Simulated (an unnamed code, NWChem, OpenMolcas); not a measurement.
How basis sets differ on C2HF3 (trifluoroethylene)

C2HF3 has 6 atoms, charge 0, and is taken as a singlet. As SMILES, `FC=C(F)F`. The shape is that of a PBE0-D4/def2-TZVP optimisation.

Quantity: the HOMO–LUMO gap, in eV. The values are calculated.

```csv
level,kind,program,value (eV),CPU time
HF/ANO-R0 (sfX2C),Hartree–Fock,OpenMolcas,15.32,-
HF/STO-3G,Hartree–Fock,NWChem,16.04,-
HF/3-21G,Hartree–Fock,NWChem,15.56,-
HF/def2-SVP,Hartree–Fock,OpenMolcas,15.68,-
HF/pcseg-1,Hartree–Fock,unnamed code,15.51,4.6 s
HF/def2-SVPD,Hartree–Fock,NWChem,13.35,-
```

The values span 13.35 to 16.04 eV. A Hartree–Fock LUMO above zero doesn't converge with the basis: it sinks as sets grow more diffuse. Orbital gaps aren't excitation energies. Times are those of the runs behind each value, whatever else they computed, on shared processors of several kinds: orders of magnitude only.

Hardware for the timed runs behind this: one thread of various AMD EPYC, Arm Neoverse and Intel Xeon processors. The hosts were shared with other jobs. The unnamed code was a development build.
